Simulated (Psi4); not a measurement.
**CH3ClSi (SMILES C[Si]Cl) at FNO-MP3/DZP (Cartesian functions, occ tolerance 0.0001)**

What is the energy change on altering one bond length of CH3ClSi at FNO-MP3/DZP (Cartesian functions, occ tolerance 0.0001)? 

The results are computed with Psi4 1.11.

2 further runs of the same task are left out: 2 set aside as unsound or not needed.

## 1. The molecule

CH3ClSi: 6 atoms, total charge 0, spin state singlet. SMILES: `C[Si]Cl`. Geometry: relaxed at PBE0-D4/def2-TZVP.

Bond lengths: C1–Si2 1.887 Å, Si2–Cl3 2.093 Å, C1–H4 1.096 Å, C1–H5 1.093 Å, C1–H6 1.096 Å. Angles: C1–Si2–Cl3 98.3°, Si2–C1–H4 110.2°, Si2–C1–H5 111.6°, Si2–C1–H6 110.2°, H4–C1–H5 109.0°, H4–C1–H6 106.7°, H5–C1–H6 109.0°.

## 2. The energy at FNO-MP3/DZP (Cartesian functions, occ tolerance 0.0001)

Input file ch3clsi.in:

```
memory 1600 mb

molecule {
  0 1
  C     -0.420900     0.376200    -0.177100
  Si     0.228200    -0.642100     1.273100
  Cl     1.857700    -1.533900     0.308500
  H      0.353800     1.065800    -0.531400
  H     -1.308700     0.949900     0.100100
  H     -0.668100    -0.280000    -1.019400
}

set globals {
  scf_type pk
  occ_tolerance 0.0001
  mp_type conv
}

energy('fno-mp3/DZP')
print_variables()
```

Launch:

```bash
$ psi4 ch3clsi.in ch3clsi.out -n 1
```

ch3clsi.out (excerpt; [...] marks lines left out):

```text
[...]
  Running in c1 symmetry.
[...]
  Nuclear repulsion =  128.153233316674090
[...]
  Multiplicity = 1
[...]
  Nalpha       = 20
  Nbeta        = 20
[...]
    Number of basis functions: 79
[...]
   @RHF iter   1:  -787.96472327909544   -6.35881e-01   4.13142e-03 ADIIS/DIIS
[...]
   @RHF iter  11:  -788.02409344428327   -5.68434e-12   4.77597e-09 DIIS
[...]
    Orbital Energies [Eh]
    ---------------------
    Doubly Occupied:
       1A   -104.822050     2A    -68.828616     3A    -11.218225
       4A    -10.545558     5A     -8.011262     6A     -8.009407
       7A     -8.009002     8A     -6.173291     9A     -4.273938
      10A     -4.273866    11A     -4.271574    12A     -1.089767
      13A     -0.958011    14A     -0.640962    15A     -0.576492
      16A     -0.569082    17A     -0.497974    18A     -0.464957
      19A     -0.456626    20A     -0.336045
[...]
  @RHF Final Energy:  -788.02409344428327
   => Energetics <=
    Nuclear Repulsion Energy =            128.1532333166740898
    One-Electron Energy =               -1344.3012455414154829
    Two-Electron Energy =                 428.1239187804582684
    Total Energy =                       -788.0240934442831531
[...]
 Multipole Moments:
 ------------------------------------------------------------------------------------
     Multipole            Electronic (a.u.)      Nuclear  (a.u.)        Total (a.u.)
 ------------------------------------------------------------------------------------
 L = 1.  Multiply by 2.5417464519 to convert [e a0] to [Debye]
 Dipole X            :          4.1466515           -4.8083688           -0.6617173
 Dipole Y            :         -4.0990249            4.6253043            0.5262794
 Dipole Z            :          2.6060443           -2.6683698           -0.0623255
 Magnitude           :                                                    0.8477761
[...]
      * MP2 total energy:                   -788.524176058419
[...]
      * MP2 total energy:                   -788.524176058419
[...]
      * MP3 total energy:                   -788.560039805199
[...]
```

Run time: 5.7 s. Hardware: 1 thread of INTEL XEON PLATINUM 8581C at 2.10GHz (Emerald Rapids), shared host; peak memory 0.48 GiB.

## 3. The distorted shape at the same level

Input file job.json:

```json
{
 "schema_name": "qcschema_input",
 "schema_version": 1,
 "molecule": {
  "schema_name": "qcschema_molecule",
  "schema_version": 2,
  "symbols": ["C", "Si", "Cl", "H", "H", "H"],
  "geometry": [-0.48748131, 0.54240431, -0.51693836, 0.73913992, -1.3819038, 2.22354247, 3.51054422, -2.8986509, 0.58298051, 0.97648952, 1.84555945, -1.18646833, -2.16518016, 1.62654019, 0.00689372, -0.95462161, -0.69763397, -2.10865468],
  "molecular_charge": 0,
  "molecular_multiplicity": 1
 },
 "driver": "energy",
 "model": {
  "method": "fno-mp3",
  "basis": "DZP"
 },
 "keywords": {
  "reference": "rhf",
  "scf_type": "pk",
  "occ_tolerance": 0.0001,
  "mp_type": "conv"
 }
}
```

Launch:

```bash
$ psi4 --qcschema job.json -n 1 --memory 1600MB
```

stdout (excerpt; [...] marks lines left out):

```text
[...]
  Running in c1 symmetry.
[...]
  Nuclear repulsion =  136.189331329122268
[...]
  Multiplicity = 1
[...]
  Nalpha       = 20
  Nbeta        = 20
[...]
    Number of basis functions: 79
[...]
   @RHF iter   1:  -787.94378575595783   -3.36634e-01   4.15040e-03 ADIIS/DIIS
[...]
   @RHF iter  11:  -788.00482550591323   -2.16005e-12   2.59027e-09 DIIS
[...]
    Orbital Energies [Eh]
    ---------------------
    Doubly Occupied:
       1A   -104.840086     2A    -68.803224     3A    -11.206793
       4A    -10.568426     5A     -8.034423     6A     -8.031977
       7A     -8.031414     8A     -6.152775     9A     -4.255183
      10A     -4.253382    11A     -4.251060    12A     -1.143394
      13A     -0.947853    14A     -0.659477    15A     -0.571282
      16A     -0.563653    17A     -0.520696    18A     -0.498104
      19A     -0.469822    20A     -0.318280
[...]
  @RHF Final Energy:  -788.00482550591323
   => Energetics <=
    Nuclear Repulsion Energy =            136.1893313291222682
    One-Electron Energy =               -1360.1457031547045062
    Two-Electron Energy =                 435.9515463196689780
    Total Energy =                       -788.0048255059132316
[...]
 Multipole Moments:
 ------------------------------------------------------------------------------------
     Multipole            Electronic (a.u.)      Nuclear  (a.u.)        Total (a.u.)
 ------------------------------------------------------------------------------------
 L = 1.  Multiply by 2.5417464519 to convert [e a0] to [Debye]
 Dipole X            :          4.3131336           -4.5189952           -0.2058616
 Dipole Y            :         -4.2137966            4.4669352            0.2531386
 Dipole Z            :          2.5729613           -2.8396681           -0.2667068
 Magnitude           :                                                    0.4214151
[...]
      * MP2 total energy:                   -788.507902337852
[...]
      * MP2 total energy:                   -788.507902337852
[...]
      * MP3 total energy:                   -788.543418832040
[...]
```

The result, in JSON:

```text
{
 "driver": "energy",
 "model": {
  "method": "fno-mp3",
  "basis": "DZP"
 },
 "success": true,
 "return_result": -788.5434188320396,
 "properties": {
  "calcinfo_nbasis": 79,
  "calcinfo_nmo": 79,
  "calcinfo_nalpha": 20,
  "calcinfo_nbeta": 20,
  "calcinfo_natom": 6,
  "nuclear_repulsion_energy": 136.18933132912227,
  "return_energy": -788.5434188320396,
  "scf_one_electron_energy": -1360.1457031547045,
  "scf_two_electron_energy": 435.951546319669,
  "scf_dipole_moment": [-0.20586164201649115, 0.25313855772637606, -0.26670677265759757],
  "scf_total_energy": -788.0048255059132,
  "scf_iterations": 11,
  "mp2_same_spin_correlation_energy": -0.1128363493040753,
  "mp2_opposite_spin_correlation_energy": -0.39024048263478445,
  "mp2_singles_energy": 0.0,
  "mp2_doubles_energy": -0.5030768319388598,
  "mp2_correlation_energy": -0.5030768319388598,
  "mp2_total_energy": -788.5079023378521
 }
}
```

Run time: 6 s. Hardware: 1 thread of INTEL XEON PLATINUM 8581C at 2.10GHz (Emerald Rapids), shared host; peak memory 0.48 GiB.

## 4. Outcome

At FNO-MP3/DZP (Cartesian functions, occ tolerance 0.0001):

| quantity | value |
| --- | --- |
| first shape: total energy | -788.56004 Eh |
| first shape: HOMO energy (Hartree–Fock orbitals) | -9.14 eV |
| first shape: LUMO energy (Hartree–Fock orbitals) | 0.72 eV |
| first shape: HOMO–LUMO gap (Hartree–Fock orbitals) | 9.86 eV |
| first shape: correlation energy | -535.9 mEh |
| distorted shape: total energy | -788.54342 Eh |
| distorted shape: HOMO energy (Hartree–Fock orbitals) | -8.66 eV |
| distorted shape: LUMO energy (Hartree–Fock orbitals) | 1.18 eV |
| distorted shape: HOMO–LUMO gap (Hartree–Fock orbitals) | 9.84 eV |
| distorted shape: correlation energy | -538.6 mEh |
| energy change with the Si2–Cl3 bond shortened from 2.093 to 1.884 Å | 0.452 eV |

In words: With the Si2–Cl3 bond shortened from 2.093 to 1.884 Å the energy rises by 0.45 eV (10.4 kcal/mol). The first shape isn't relaxed at this level, so the change isn't measured from a minimum.
